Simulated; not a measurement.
Two isomers of C4H6F2: A = `C/C(=C/F)CF`, B = `C/C=C(\F)CF`.

Gas-phase electronic energies from the program, PBE0-D4/def2-TZVP geometries. CCSD(T)/CBS is the MP2 limit (def2-TZVPP, def2-QZVPP) plus CCSD(T) − MP2 in def2-TZVPP, frozen cores. Double bonds are as drawn, so ΔE can hold a change between cis and trans. DFT in def2-TZVPP. B3LYP here is the variant with VWN-RPA as its local correlation; programs differ in this. Each species was taken in one conformer, which may not be the lowest.

A:

```xyz
12

C    -0.771   -0.431   -1.108
C     0.117   -0.145    0.058
C     0.878   -1.094    0.581
F     1.686   -0.884    1.628
C     0.123    1.245    0.598
F    -1.169    1.630    0.931
H    -0.507    0.201   -1.962
H    -1.812   -0.215   -0.858
H    -0.701   -1.474   -1.420
H     0.933   -2.115    0.220
H     0.480    1.951   -0.160
H     0.742    1.330    1.492
```

B:

Z-matrix (Å, degrees):
```
C
C 1 1.489
H 1 1.094 2 110.8
H 1 1.094 2 110.8 3 118.4
H 1 1.090 2 111.7 3 -120.8
C 2 1.319 1 125.3 3 120.6
H 2 1.084 1 119.1 3 -59.4
C 6 1.490 2 128.2 1 -180.0
F 6 1.348 2 122.0 1 -0.0
F 8 1.372 6 111.0 2 -0.1
H 8 1.096 6 110.0 2 120.3
H 8 1.096 6 110.0 2 -120.4
```

Q: Which isomer does CCSD(T)/CBS put lower? Give the gap. (An estimate is asked.)

A: the program gave: B, by 3.4 kJ/mol.

Q: Give E(B) − E(A) in kJ/mol with LDA (SPW92), ωB97M-V, CCSD(T)/def2-SVP, B3LYP-D4, PBE0-D4, MP2/def2-TZVPP, HF/def2-TZVPP. (Estimate.)

A: the program gave: LDA (SPW92) -5.4, ωB97M-V -4.8, CCSD(T)/def2-SVP -4.4, B3LYP-D4 -4.2, PBE0-D4 -5.1, MP2/def2-TZVPP -2.1, HF/def2-TZVPP -8.7. None reverses the order clearly.

Q: Does the order hold for the free energy at 298.15 K (harmonic terms from PBE0-D4)? (Estimate.)

A: Computed: Yes: G(B) − G(A) = -4.4 kJ/mol, for one conformer each.

Largest T1 diagnostic: 0.011.

Leaving LDA and LC-ωPBE aside and taking each functional with its dispersion term where it has one, the values, not all of them listed here, spread over 4.3 kJ/mol, from r2SCAN0-D4 to revPBE-D4. In def2-TZVPP, CCSD(T) changes the Hartree–Fock value by +5.5 kJ/mol (the triples alone add +1.1 kJ/mol) and MP2 changes it by +6.6 kJ/mol.

Wall-clock times of runs on species here (12 atoms): LC-wPBE/def2-TZVPP single point, 2.3 s; PBE-D4/def2-TZVPP single point (2 runs), 2.2 to 4.2 s each; r2SCAN0-D4/def2-TZVPP single point (2 runs), 3.9 to 8.5 s each; CCSD(T)/def2-SVP single point (2 runs), 8 to 17 s each; MP2/def2-QZVPP single point (2 runs), 23 to 45 s each; CCSD(T)/def2-TZVPP single point (2 runs), 3.7 to 8.4 min each. They ran on 4 threads of AMD EPYC 7B13 (where recorded). Some hosts were shared, so the times are rough. The program was a development build.
